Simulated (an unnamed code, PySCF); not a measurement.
Species: 4-methoxy-1,3-thiazole, C₄H₅NOS, net charge 0, singlet state. 
Coordinates optimised at B3LYP-D3(BJ)/def2-TZVP (unnamed code):
SMILES: COc1cscn1
```xyz
12

C      2.7162    -0.5555     0.4474
O      1.8589     0.2382    -0.3760
C      0.5357     0.1231    -0.1684
C     -0.3923     0.8282    -0.8897
S     -1.9637     0.4145    -0.3376
C     -1.2655    -0.6610     0.8062
N      0.0364    -0.7146     0.7860
H      2.5150    -1.6186     0.3099
H      3.7266    -0.3183     0.1241
H      2.5875    -0.3048     1.5009
H     -0.2218     1.5362    -1.6810
H     -1.8784    -1.2391     1.4812
```
Charge 0, spin multiplicity 1.
Unstable Hartree-Fock reference: COc1cscn1.

Wanted: enthalpy of formation at 298 K (from the atomisation energy, B3LYP-D3(BJ)/def2-TZVP harmonic zero-point and thermal terms from PySCF, and the atoms' enthalpies of formation in the G2/97 table; no spin-orbit terms, and no core term in the frozen-core levels), in kcal/mol. Valence correlation only, unless marked. Open shells are spin-unrestricted. Spin-orbit coupling is left out. Non-relativistic. The coupled-cluster limit lacks core correlation, which all-electron functionals hold. CBS(X,Y): correlation extrapolated as X^-3; Hartree-Fock from the larger set. [CCSD(T)-MP2]/basis is that difference in the basis named.

```csv
level,program,enthalpy of formation at 298 K (kcal/mol),minus last row
HF/aug-cc-pV(D+d)Z,unnamed code,409.9,408.6
HF/cc-pV(D+d)Z,unnamed code,412.8,411.5
HF/cc-pV(Q+d)Z,unnamed code,391.5,390.2
B97M-V/def2-TZVPD,unnamed code,-7.3,-8.6
r2SCAN0/def2-TZVPD,unnamed code,20.8,19.5
HSE06-D3(BJ)/def2-TZVPD,unnamed code + dftd3,-21.2,-22.5
HSE06-D4/def2-TZVPD,unnamed code + dftd4,-22.4,-23.7
LC-wPBE-D3(BJ)/def2-TZVPD,unnamed code + dftd3,-10.1,-11.4
wB97X-V/def2-TZVPD,unnamed code,-6.2,-7.5
B2GP-PLYP/def2-TZVPD,unnamed code,15.2,13.9
B2PLYP-D3(BJ)/def2-TZVPD,unnamed code + dftd3,5.5,4.2
MP2/cc-pV(D+d)Z,unnamed code,70.2,68.9
MP2/aug-cc-pV(T+d)Z,unnamed code,-9.7,-11.0
MP2/cc-pV(Q+d)Z,unnamed code,-24.8,-26.1
RI-MP2/aug-cc-pV(Q+d)Z,unnamed code,-28.5,-29.8
"RI-MP2/CBS(aug-cc-pV(T+d)Z,aug-cc-pV(Q+d)Z)",unnamed code,-41.0,-42.3
SCS-MP2/6-31G,unnamed code,228.2,226.9
CCSD/STO-3G,unnamed code,79.6,78.3
CCSD/aug-cc-pV(D+d)Z,unnamed code,120.6,119.3
"RI-MP2/CBS(aug-cc-pV(T+d)Z,aug-cc-pV(Q+d)Z)+[CCSD(T)-MP2]/aug-cc-pV(D+d)Z",unnamed code,1.9,0.6
"CCSD(T)/CBS(cc-pV(T+d)Z,cc-pV(Q+d)Z)",unnamed code,1.3,0.0
```
